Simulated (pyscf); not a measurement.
Hydrogen abstraction: H₃C–Si:–CH₃ [singlet] + H• → [H₂C=Si–CH₃]• + H₂

Gas phase, doublet surface, charge 0. Bonds broken: C7–H8. Bonds formed: H6–H8. Structures and frequencies: ωB97X-D3(BJ)/def2-SVP in PySCF.

Transition state (Å):

```xyz
10

C     -1.8648    -0.7821     0.3195
Si    -0.2995    -0.0913     1.1548
H     -1.6127    -1.4403    -0.5314
H     -2.4358     0.0679    -0.1024
H     -2.5249    -1.3289     1.0097
H     -0.8330     1.9606    -1.5592
C      0.5530     0.5709    -0.3887
H     -0.2774     1.3552    -0.9625
H      1.4546     1.1877    -0.2576
H      0.7154    -0.1790    -1.1830
```

One imaginary mode, 1468i cm⁻¹; descent along it reached the two sides named.

| bond | change | reactant side (Å) | saddle | product side |
|---|---|---|---|---|
| C7–H8 | breaks | 1.104 | 1.278 | 3.1 |
| H6–H8 | forms | 3.2 | 1.015 | 0.761 |

Electronic energies relative to the separated reactants (eV):

```
level                   barrier  reaction energy  reverse barrier
----------------------  -------  ---------------  ---------------
ωB97X-D3(BJ)/def2-TZVP     0.32            -0.54             0.87
PBE/def2-TZVP             -0.02            -0.75             0.73
r²SCAN/def2-TZVP          -0.08            -0.91             0.83
B3LYP-D3(BJ)/def2-TZVP     0.03            -0.76             0.78
PBE0-D3(BJ)/def2-TZVP      0.13            -0.63             0.76
M06-2X/def2-TZVP           0.35            -0.66             1.01
ωB97M-D3(BJ)/def2-TZVP     0.32            -0.50             0.81
HF/def2-TZVP               0.64            -0.44             1.08
```

With ωB97M-D3(BJ)/def2-TZVP energies and thermal terms (ideal gas, 1 atm, RRHO with modes under 100 cm⁻¹ raised to 100, one conformer, R ln 2 for chiral ones without a mode under 150 cm⁻¹), in eV:

```csv
T (K),ΔH‡,ΔG‡,ΔH,ΔG
298,0.21,0.50,-0.51,-0.56
600,0.20,0.80,-0.51,-0.61
900,0.19,1.10,-0.52,-0.66
1200,0.19,1.41,-0.54,-0.70
```

At PBE, r²SCAN this geometry lies under the reactants; that is no barrier but a single point on another level's saddle; such a level's own saddle, if it has one, lies nearer that side and is low. The same reactants have a lower exit, to H₃C–SiH•–CH₃ (no saddle found, reaction energy -2.96 eV at ωB97M-D3(BJ)/def2-TZVP, against -0.50 eV here). H₃C–Si:–CH₃ [singlet] lies 0.32 eV over its isomer H₂C=CH–SiH₃ (electronic energy, ωB97M-D3(BJ)/def2-TZVP). [H₂C=Si–CH₃]• lies 0.38 eV over its isomer H₂C=CH–SiH₂• (electronic energy, ωB97M-D3(BJ)/def2-TZVP). This is the saddle that the search found; another between the same sides may lie lower. The angle at the transferred H is 170°.
